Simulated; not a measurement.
# Surface energy of the (110) face (lowest termination tried) of zinc-blende ZnTe at several levels of theory

No measured value is used here.

```json
[
 {"level (code)": "PBE", "value (J/m²)": "0.24"},
 {"level (code)": "PBEsol", "value (J/m²)": "[?]"},
 {"level (code)": "r²SCAN", "value (J/m²)": "0.32"}
]
```

**Question.** Fill in the missing entries.

**Answer.** 
- PBEsol, value (J/m²): 0.33

Computed faces are unreconstructed. Each level is taken at its own relaxed cell. The program's density-functional and Hartree–Fock values are scalar-relativistic unless marked +SOC, with PAW data made under PBE.
